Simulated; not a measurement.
## 1T (CdI2-type) PbI2

Level of theory: r²SCAN-D4 (PAW).

Cell: relaxed at this level.

```json
{
  "interlayer_binding_energy": "8.7 meV/Å²",
  "layer_repeat_distance": "7.125 Å",
  "gap_between_the_layers": "3.385 Å"
}
```

Spin–orbit coupling is not included; with these elements it can move the gap by several tenths of an eV or more.

Static lattice: no zero-point or thermal effects.

The result took about 6 core-minutes (a rough figure).
